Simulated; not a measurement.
Species: silicon atom, Si, net charge 0, triplet state.

Wanted: ionisation energy (to the doublet state of charge +1; each state is the SCF solution reached for its spin), in eV. Correlated levels leave the core frozen unless marked. UHF or UKS for open shells. Spin-orbit coupling is left out. No relativistic terms. CBS marks a two-point X^-3 extrapolation of the correlation energy; Hartree-Fock from the larger set. [CCSD(T)-MP2]/basis is that difference in the basis named.

Measured: 8.15 eV (NIST ASD by pymatgen's periodic table); it holds spin-orbit and relativistic effects, which these rows lack, and core correlation, which the frozen-core levels lack.

| level | program | ionisation energy (eV) | error against measurement |
|---|---|---|---|
| HF/aug-cc-pVTZ | unnamed code | 7.64 | -0.51 |
| wB97M-V/def2-TZVPD | unnamed code | 7.92 | -0.23 |
| CCSD(T)/aug-cc-pVDZ | unnamed code | 8.01 | -0.14 |
| CCSD(T)/def2-SVPD | unnamed code | 7.99 | -0.16 |
| CCSD(T)/def2-TZVPPD | unnamed code | 8.11 | -0.04 |
| RI-MP2/CBS(aug-cc-pV(T+d)Z,aug-cc-pV(Q+d)Z)+[CCSD(T)-MP2]/aug-cc-pV(T+d)Z | unnamed code | 8.16 | 0.01 |
| CCSD(T)/CBS(aug-cc-pV(T+d)Z,aug-cc-pV(Q+d)Z) | unnamed code | 8.15 | 0.00 |

The program is a first-principles code.
